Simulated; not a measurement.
## Band gap of cubic perovskite KNbO3 (cubic high-temperature phase) at several levels of theory

No measured value is used here.

| level (code) | value (eV) |
|---|---|
| LDA | ___ |
| PBE | 1.54 |
| r²SCAN+SOC | 1.86 (indirect) |
| PBE0 | 3.51 |
| Hartree–Fock | 10.96 |

**Question.** Fill in the missing entries.

**Answer.** 
- LDA, value (eV): 1.46

Computed values are for a static lattice. Levels without +SOC have no spin–orbit coupling; where heavier elements are present it shifts gaps, mostly down, and can invert bands.  Values are at the measured cell. Cutoffs and k meshes differ between the levels. The program's density-functional and Hartree–Fock values are scalar-relativistic unless marked +SOC, with PAW data made under PBE.
